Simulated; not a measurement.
Input file:

```yaml
crystal:
  periodic: [false, false, false]
  atoms:
    - {symbol: B, position_ang: [0.000000, 0.000000, 0.000000]}
    - {symbol: S, position_ang: [0.000000, 0.000000, 2.568000]}
basis:
  gaussian: {orbitals: def2-SVP}
magnetization: {spin_polarized: false, initial_magnetization: 1}
hamiltonian: {pseudopotentials: {relativity: scalar}}
correlation: {method: sc_nevpt2, electrons: outside_noble_gas, active_space: {window: {electrons: 1, orbitals: 2}}}
```

```sh
$ dft run in.yaml --threads 1 --pin off --events-out ev --progress --plain --max-ram 2393MiB
```

(1) Roughly how long does this take on 1 thread of Arm Neoverse V2, shared host, and how much host memory?

```
304 factors; integrals over basis functions are off by at most 8.8e-4 eV
mean field evaluation 1: about -11502.2174 eV, gradient 1.8e1 eV
mean field evaluation 2: about -11502.2193 eV, gradient 1.8e1 eV
mean field evaluation 4: about -11505.0904 eV, gradient 4.2e0 eV
mean field evaluation 8: about -11505.2051 eV, gradient 2.6e-1 eV
mean field evaluation 16: about -11505.2316 eV, gradient 5.6e-1 eV
mean field evaluation 32: about -11505.0570 eV, gradient 2.7e0 eV
mean field evaluation 64: about -11502.9691 eV, gradient 7.6e0 eV
mean field evaluation 96: about -11505.2163 eV, gradient 1.7e-3 eV
mean field evaluation 128: about -11505.2162 eV, gradient 3.2e-6 eV
mean field evaluation 160: about -11505.2162 eV, gradient 1.1e-3 eV
mean field -11506.34316277 eV, -422.8503119521 hartree, gradient 6.0e-6 eV, S^2 0.750000; 13 other end points of the search recorded, 0 dependent functions left out
reference -11506.34316277 eV, -422.8503119521 hartree; 11, 10 occupied and 21, 22 virtual orbitals, 304 factors
state -11506.34316277 eV, -422.8503119521 hartree
state -11506.34316277 eV, -422.8503119521 hartree; corrected -11510.68298119 eV, -423.0097973375 hartree
WARN: 1 active orbitals are nearly empty or full. The corrections depend on them more than the energy does, and are more stable in an active space without them
Total energy: -11510.68298119 eV, -423.0097973375 hartree
Relativity: scalar
```

Results:

(1) 1.3 s wall and 0.16 GiB.
